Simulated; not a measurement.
Input for the program: R-CCSD(T)/aug-cc-pVTZ on H2O (SMILES O) with ghost functions, monomers drawn apart or pushed together.

Input:
```yaml
crystal:
  periodic: [false, false, false]
  atoms:
    - {symbol: O, position_ang: [0.30031468, -0.42024948, 3.69523341]}
    - {symbol: H, position_ang: [0.14011956, -0.14419471, 2.77854337]}
    - {symbol: H, position_ang: [-0.09535135, 0.26522160, 4.24140277]}
basis:
  gaussian:
    orbitals: aug-cc-pVTZ
    ghost_atoms:
      - {symbol: O, position_ang: [-0.09233564, 0.24595125, 0.60454593]}
      - {symbol: H, position_ang: [0.77791662, 0.27314134, 0.19175156]}
      - {symbol: H, position_ang: [-0.55068712, -0.49808502, 0.19858741]}
magnetization: {spin_polarized: false}
correlation: {method: ccsd_t, electrons: outside_noble_gas}
scf: {lower_state_search: off}
```

Task: Predict the final total energy.

Result: -76.3424 hartree (reference determinant -76.0599, T1 diagnostic 0.010).

Task: How many basis functions does it have, and what does it roughly cost on one machine?

Result: 184 functions; roughly 18 core-seconds.
